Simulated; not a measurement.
Ideal-gas functions of AlH4NO, SMILES `[NH2][AlH][OH]` at 600 K and 1 bar, from a frequency run at PBE0-D4/def2-TZVP.

Molar mass 61.02 g/mol, point group Cs (symmetry number 1), electronic degeneracy 1, moments of inertia 17.938, 78.752, 96.69 u Å². Harmonic wavenumbers (cm⁻¹, unscaled): 214, 288, 371, 387, 517, 540, 657, 715, 779, 916, 1563, 1947, 3616, 3708, 3976.

Use S(trans) = R[1.5 ln M + 2.5 ln T − 1.1517]; rotational temperatures θ = 24.2544 K / I; S(rot) = R[ln(√π/σ · √(T³/θAθBθC)) + 1.5]; for each mode x = 1.438777 ν̃/T, S = R[x/(eˣ − 1) − ln(1 − e⁻ˣ)] and H = RT x/(eˣ − 1); 1 cm⁻¹ = 0.0119627 kJ/mol; R = 8.31446 J/(mol·K).

Task: By hand: the entropy, in J/(mol·K).

Result: Translation 174.7. Rotation: θ = 1.3521, 0.308, 0.2508 K, giving 106.4. Vibration, mode by mode: 13.95, 11.56, 9.56, 9.23, 7.04, 6.72, 5.34, 4.78, 4.23, 3.26, 0.95, 0.45, 0.01, 0.01, 0.01, in all 77.1. Electronic 0.0. Sum 358.2 J/(mol·K).

Task: By hand: H − E and G − E in kJ/mol, counted from the electronic energy.

Result: Zero-point energy ½ × 20194 × 0.0119627 = 120.8; thermal vibration 26.0; translation, rotation and pV give 4 RT = 20.0. H − E = 166.8 kJ/mol, and G − E = 166.8 − 600 × 358.2/1000 = -48.1 kJ/mol.

Vibration gives 22 % of the entropy. The sum counts one conformer and one mirror image; others add a mixing term.

Wall-clock times of runs on this molecule (7 atoms): PBE0-D4/def2-TZVP relaxation, 19 s; PBE0-D4/def2-TZVP vibrational analysis, 62 s. They ran on 2 threads (processor not recorded). The program was a development build.
